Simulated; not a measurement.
Input file for the program: R-RI-MP2/cc-pVQZ on C3H4 (SMILES C#CC). Files ending in .json are basis or fitting sets from the Basis Set Exchange.

Input:
```yaml
crystal:
  periodic: [false, false, false]
  atoms:
    - {symbol: C, position_ang: [1.69719703, -0.13370410, 0.01372965]}
    - {symbol: C, position_ang: [0.50184211, -0.03938958, -0.01849099]}
    - {symbol: C, position_ang: [-0.94726359, 0.07471946, -0.05720918]}
    - {symbol: H, position_ang: [2.75541266, -0.21746019, 0.04241628]}
    - {symbol: H, position_ang: [-1.40110874, -0.43373306, 0.79580897]}
    - {symbol: H, position_ang: [-1.34927863, -0.37184145, -0.96885922]}
    - {symbol: H, position_ang: [-1.25680085, 1.12140890, -0.02958680]}
basis:
  gaussian:
    orbitals: cc-pVQZ
    fitting: {mean_field: def2-universal-JKFIT, correlation: cc-pVQZ-RIFIT.json}
magnetization: {spin_polarized: false}
correlation: {method: mp2, electrons: outside_noble_gas}
scf: {lower_state_search: off}
```

It printed:

```
WARN dft: RAYON_NUM_THREADS=1 ignored (pool sized by the plan → 1); use --threads N
Functional definition: HF
these checks for a lower state are left out or cut short: stability, starts, cluster_reference, orbital_swaps, neighbouring_geometries, increment
integrals: 0.24 GiB planned
297 factors; integrals over basis functions are off by at most 3.9e0 eV
mean field: 0.40 GiB planned
mean field evaluation 1: about -3152.0459 eV, gradient 2.8e1 eV
mean field evaluation 2: about -3153.9939 eV, gradient 9.0e0 eV
mean field evaluation 4: about -3154.2321 eV, gradient 7.6e-1 eV
mean field -3154.23388021 eV, -115.9159570810 hartree, gradient 1.9e-6 eV, S^2 0.000000; 0 other end points of the search recorded, 0 dependent functions left out
3 core orbitals not correlated
616 factors; their error is unknown
reference -3154.23388021 eV, -115.9159570810 hartree; 8, 8 occupied and 274, 274 virtual orbitals, 616 factors
second order -13.90668902 eV of doubles, -0.00000000 eV of singles
Total energy: -3168.14056923 eV, -116.4270184764 hartree
Checks for a lower state left out: stability, starts, cluster_reference, orbital_swaps, neighbouring_geometries, increment
```

Self-consistency was reached.

Cost: roughly 1.5 core-seconds.
